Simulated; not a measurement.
Program: an electronic-structure code.

Input:

```yaml
crystal:
  periodic: [false, false, false]
  atoms:
    - { symbol: B, position_ang: [0.219144, 0.102732, 0.682231] }
    - { symbol: C, position_ang: [-0.028331, 1.147875, 1.824289] }
    - { symbol: H, position_ang: [-0.930717, 0.9681, 2.431946] }
    - { symbol: H, position_ang: [0.843376, 1.170333, 2.50179] }
    - { symbol: H, position_ang: [-0.094703, 2.164374, 1.399164] }
    - { symbol: H, position_ang: [1.163673, 0.189434, -0.070903] }
    - { symbol: O, position_ang: [-0.588446, -0.965993, 0.451901] }
    - { symbol: H, position_ang: [-1.329973, -1.002486, 1.070066] }
    - { symbol: H, position_ang: [-0.700795, -3.236264, -0.562979] }
    - { symbol: H, position_ang: [-0.824927, -3.956804, -0.781107] }
magnetization:
  spin_polarized: true
  initial_magnetization: 1
basis:
  gaussian: { orbitals: cc-pVDZ }
hamiltonian:
  xc: pbe0
  dispersion: d4
neb:
  order_check: false
  images: 9
  f_tol: 0.05
  max_iterations: 8
  initial_path: linear
  final_atoms:
    - { symbol: B, position_ang: [-0.21723764, -1.24532897, -0.95795047] }
    - { symbol: C, position_ang: [-0.03118242, 0.27091974, 2.52599155] }
    - { symbol: H, position_ang: [-1.11156637, 0.06794989, 2.56193433] }
    - { symbol: H, position_ang: [0.2895962, 0.65361322, 3.50374309] }
    - { symbol: H, position_ang: [0.18975986, 1.0204403, 1.75393207] }
    - { symbol: H, position_ang: [0.34067189, -1.38318323, -2.0206285] }
    - { symbol: O, position_ang: [-0.76721749, -0.03345219, -0.72701361] }
    - { symbol: H, position_ang: [-1.18465599, 0.02162687, 0.14203307] }
    - { symbol: H, position_ang: [-0.28825226, -2.13300615, -0.13497203] }
    - { symbol: H, position_ang: [0.50838523, -0.65827848, 2.2993285] }
```

Run as:

```bash
$ dft run input.yaml --threads 1 --pin off --max-ram 2048MiB --backend cpu --events-out ev --progress --plain --runs-dir out
```

What happens when this is run?

The program refused the input.

```
Error: a molecule whose nuclei and cores have a total charge of 26 cannot have a net charge of 0 together with 1 unpaired electrons
```

Run time: the PBE0-D4/cc-pVDZ path search behind this (10 atoms in its input) lasted 0.04 s of wall time on one thread of Arm Neoverse V1. The host was shared with other jobs. The program was a development build.
